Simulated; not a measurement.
How the smallest direct gap on the k points sampled of rock-salt YN moves with the method

No measured value is used here.

| level (code) | value (eV) | cell (Å³/atom) |
|---|---|---|
| LDA | 0.47 | 14.50 |
| BLYP | 0.69 | 14.50 |
| PBE | 0.56 | 14.50 |
| PBEsol | 0.48 | 14.50 |
| rVV10 | 0.65 | 14.97 |
| r²SCAN+rVV10 | 0.94 | 14.57 |
| dielectric-dependent PBE hybrid | 1.02 | 14.50 |
| HSE06 | 1.53 | 14.50 |
| PBE0 | 2.17 | 14.50 |
| PBE0+SOC | 2.13 | 14.50 |
| r²SCAN0 | 2.48 | 14.50 |
| Hartree–Fock | 8.38 | 14.50 |

At these levels the smallest gap is indirect and lower: LDA 0.09, BLYP 0.33, PBE 0.18, PBEsol 0.10, rVV10 0.25, r²SCAN+rVV10 0.54, dielectric-dependent PBE hybrid 0.61, HSE06 1.08, PBE0 1.72, PBE0+SOC 1.70, r²SCAN0 2.02, Hartree–Fock 7.73 eV. Computed values are for a static lattice. Levels without +SOC have no spin–orbit coupling; where heavier elements are present it shifts gaps, mostly down, and can invert bands.  Values are at the measured cell; rVV10 at the level's own relaxed cell; r²SCAN+rVV10 at the level's own relaxed cell. Cutoffs and k meshes differ between the levels. The program's density-functional and Hartree–Fock values are scalar-relativistic unless marked +SOC, with PAW data made under PBE.

The program is a code for electronic structure.
